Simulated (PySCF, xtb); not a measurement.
Donors bound to Ga(CH3)3. Gas-phase values, no solvent. One relaxed conformer stands for each flexible species; it need not be the lowest. Strings in code marks are SMILES.

Quantity: electronic binding energy of the ligand (relaxed singlet parts, no counterpoise or zero-point term), in kJ/mol.

Level 1: PBE-D3(BJ)/def2-TZVP // PBE0-D3(BJ)/def2-SVP (PySCF)
Level 2: GFN2-xTB (xtb)

```
species                         level 1  level 2
------------------------------  -------  -------
H2S: [Ga(CH3)3(H2S)]              38.01     46.8
H2O: [Ga(CH3)3(H2O)]               48.2      ___
N(CH3)3: [Ga(CH3)3(N(CH3)3)]       88.4     94.6
NCH: [Ga(CH3)3(NCH)]              36.21     69.4
CH3OH: [Ga(CH3)3(CH3OH)]           52.8     84.0
NH3: [Ga(CH3)3(NH3)]               77.1     83.0
S(CH3)2: [Ga(CH3)3(S(CH3)2)]       64.8     62.3
pyridine: [Ga(CH3)3(pyridine)]      ___      ___
CH3CN: [Ga(CH3)3(CH3CN)]            ___     79.6
O(CH3)2: [Ga(CH3)3(O(CH3)2)]       53.4      ___
```

Fill in the missing entries.


- H2O: [Ga(CH3)3(H2O)], level 2: 80.4
- pyridine: [Ga(CH3)3(pyridine)], level 1: 82.1
- pyridine: [Ga(CH3)3(pyridine)], level 2: 105.5
- CH3CN: [Ga(CH3)3(CH3CN)], level 1: 46.6
- O(CH3)2: [Ga(CH3)3(O(CH3)2)], level 2: 85.0
